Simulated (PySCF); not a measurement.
Gas-phase reaction: BCl3.NH3 + NH3 → H2BNH2 + 3 Cl + NH2

Computed with PySCF and rigid-rotor harmonic-oscillator thermochemistry at 1 bar. † marks an energy on the PBE0/def2-TZVP geometry and frequencies; other levels use their own. MP2 freezes the core. Open shells (unrestricted): Cl (multiplicity 2), NH2 (multiplicity 2); the rest are closed-shell singlets. Spin-orbit splitting is ignored; it lowers the true energy and changes the entropy of Cl. Adducts (BCl3.NH3) have no counterpoise correction, and HF, PBE, BLYP, B3LYP and PBE0 lack dispersion. BCl3.NH3, H2BNH2: computed as isolated molecules; such fragments, hydroxides, amides, oligomers or adducts are transient or little studied in the gas. MP2 isn't extrapolated to the basis-set limit.

ωB97X-V/def2-TZVP† gives ΔH°(298 K) = 1059 kJ.

Q: What do LDA/def2-TZVP†, PBE0/def2-TZVP, MP2/def2-SVP† give?

A: LDA/def2-TZVP†: 1294 kJ; PBE0/def2-TZVP: 1056 kJ; MP2/def2-SVP†: 1051 kJ. For scale, ΔH°(298 K) is 1059 kJ at this level, 1073 kJ at ωB97M-V/def2-TZVP†, and runs from 677 to 1294 kJ over the 20 levels computed.
